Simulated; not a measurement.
Gas-phase enthalpy of formation at 298 K, by the atomisation route, of C=CCCC(C)C (SMILES; C7H14, 5-methylhex-1-ene). Structures are relaxed separately at B3LYP-D3(BJ)/def2-TZVP, one conformer each, not searched for the lowest. Correlated levels leave the core frozen unless marked. Open shells are spin-unrestricted. No spin-orbit coupling. Non-relativistic. Basis-set limits of correlation are two-point, X^-3; Hartree-Fock from the larger set. [CCSD(T)-MP2]/basis is that difference in the basis named. Thermal terms are rigid-rotor harmonic-oscillator values from B3LYP-D3(BJ) frequencies at 298.15 K and 1 atm. 1 Eh = 627.5095 kcal/mol.

| species | count | E, RI-MP2/CBS(aug-cc-pVTZ,aug-cc-pVQZ)+[CCSD(T)-MP2]/aug-cc-pVTZ (Eh) | E, PBE/def2-TZVPD (Eh) | measured ΔHf at 0 K (kcal/mol) | H(298) - H(0) of the element (kcal/mol) |
|---|---|---|---|---|---|
| C=CCCC(C)C | 1 | -274.78770 | -274.85683 | - | - |
| C atom | 7 | -37.79159 | -37.79605 | 169.98 | 0.25 |
| H atom | 14 | -0.49995 | -0.49962 | 51.63 | 1.01 |

Molecule: zero-point energy 121.21, H(298) - H(0) 6.33 kcal/mol. The route leaves out scalar relativity and anharmonic zero-point terms, the atoms' spin-orbit terms, and in the frozen-core level the core correlation. Atomic data: G2/97 table in ASE.

Measured: -15.7 kcal/mol (CRC Handbook, as tabulated in the package chemicals). This is an older compilation, not checked against later work.

Task: Work out De, D0 and ΔHf at 0 and 298 K at both levels, and their errors against the measured value.

Result: 
The atoms' values sum to 1912.68 (0 K) and 15.89 (thermal), in kcal/mol.
- RI-MP2/CBS(aug-cc-pVTZ,aug-cc-pVQZ)+[CCSD(T)-MP2]/aug-cc-pVTZ: De = 2037.69; D0 = 2037.69 - 121.21 = 1916.48; ΔHf(0 K) = 1912.68 - 1916.48 = -3.80; ΔHf(298 K) = -3.80 + 6.33 - 15.89 = -13.36; error +2.3.
- PBE/def2-TZVPD: De = 2064.38; D0 = 2064.38 - 121.21 = 1943.17; ΔHf(0 K) = 1912.68 - 1943.17 = -30.49; ΔHf(298 K) = -30.49 + 6.33 - 15.89 = -40.05; error -24.3.
